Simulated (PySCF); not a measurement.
Consider 1,2-dichloro-2-fluoropropane, `C[C@](F)(Cl)CCl` (C3H5Cl2F). Atom numbers as in the mapped SMILES `[CH3:1][C@:2]([F:3])([Cl:4])[CH2:5][Cl:6]`.

Energies: M06-2X/def2-TZVP (PySCF, density fitting, integration grid level 3) on PBE0-D3(BJ)/def2-SVP structures. Thermal corrections: GFN2-xTB frequencies, unscaled, ideal gas at 298.15 K and 1 bar, quasi-RRHO entropy. These were taken at the GFN2-xTB minima.

Question: Rank these bonds by dissociation enthalpy, weakest first.
A. C2–Cl4
B. C2–C5
C. C1–C2
D. C1–H
E. C5–H
F. C2–F3

Answer: A (342 kJ/mol), B (365 kJ/mol), C (381 kJ/mol), E (407 kJ/mol), D (427 kJ/mol), F (462 kJ/mol).

Not ranked, since the method can't order them against a listed neighbour: C5–Cl6 (351 kJ/mol).

Question: For C2–Cl4, what are ΔE (electronic) and ΔG(298 K) of the homolysis?

Answer: ΔE = 347 and ΔG = 294 kJ/mol, beside ΔH = 342 kJ/mol. The radicals are `C[C](F)CCl` and Cl•.

Caveats: spin-orbit coupling is left out of the energies, which matters for open shells on the heavier atoms; the order of C2–Cl4 and C5–Cl6 is undecided: the gaps lie inside the method's error (some 10 kJ/mol, one structure a species); the order of C5–Cl6 and C2–C5 (ΔE differs by -23, ΔH by -14, ΔG by 3 kJ/mol) hangs on zero-point and thermal terms.

The PySCF run behind this (11 atoms in its input) took 8.6 min on one thread of Intel Xeon Platinum 8559C, with a peak memory of 0.86 GiB. The host was shared with other jobs, which can slow a run.
